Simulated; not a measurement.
A made-up structure of C3H5N, singlet:

C1  (-0.144, 1.374, -1.086)
C2  (-0.066, 0.226, -0.200)
C3  (-0.005, -0.723, 0.537)
N4  (-0.005, -1.803, 1.348)
H5  (-0.792, 1.174, -1.943)
H6  (-0.560, 2.235, -0.556)
H7  (0.839, 1.665, -1.466)
H8  (0.669, -1.529, 0.676)
H9  (0.594, -2.555, 1.042)
(Å)

It is relaxed with PBE-D4/def2-SVP and then PBE0-D4/def2-TZVP. Atoms count as bonded within 1.22 times the sum of their covalent radii (H–H: 0.88 Å). The end point is not checked to be a true minimum.

Does its bonding change? (A judgement: the text doesn't fix the answer.)

The calculation gives: Yes. Formed: none; broken: C3–H8.

Where it ends: The first stage lowers the energy by 4.90 eV in 13 steps. It ends as C₃H₅N (CC#CN):
```
9
angstrom
C -0.2241 1.4428 -1.1550
C -0.0187 0.2754 -0.3165
C 0.1500 -0.6934 0.3761
N 0.2937 -1.7525 1.2016
H -0.8595 1.1937 -2.0093
H -0.7082 2.2579 -0.6096
H 0.7222 1.8193 -1.5530
H 1.2187 -1.8550 1.5926
H -0.0448 -2.6254 0.8243
```

For scale, one of the runs: PBE0-D4/def2-TZVP relaxation, 154 basis functions, launched by `dft run in.yaml --threads 2 --pin off --events-out ev --progress --plain --max-ram 4352MiB`. The run took about 17 s on 2 CPU threads of an Arm Neoverse V2 (shared host).
